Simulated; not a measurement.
We consider tetradymite Bi₂Te₃, described by PBE-D3(BJ) (PAW).

Numerical settings: plane-wave cutoff 520 eV, 10×10×10 k mesh, Fermi–Dirac smearing 0.01 eV, scalar-relativistic PAW data made under PBE.

Response to compression and expansion:

Shape and atoms are relaxed at each volume.

| V (Å³/atom) | P (GPa) | direct gap at Γ (eV) | c (Å) | a (Å) |
|---|---|---|---|---|
| 32.317 | 1.77 | 0.239 | 29.816 | 4.333 |
| 32.990 | 0.81 | 0.247 | 30.045 | 4.361 |
| 33.663 | 0.00 | 0.263 | 30.300 | 4.387 |
| 34.336 | -0.67 | 0.294 | 30.613 | 4.408 |
| 35.010 | -1.19 | 0.342 | 30.979 | 4.424 |

The gap at Γ does not follow one straight line over these volumes.

Spin–orbit coupling is not included; in Bi₂Te₃ it is strong and inverts the bands at Γ, so these gaps and their trend are not those of the real material.
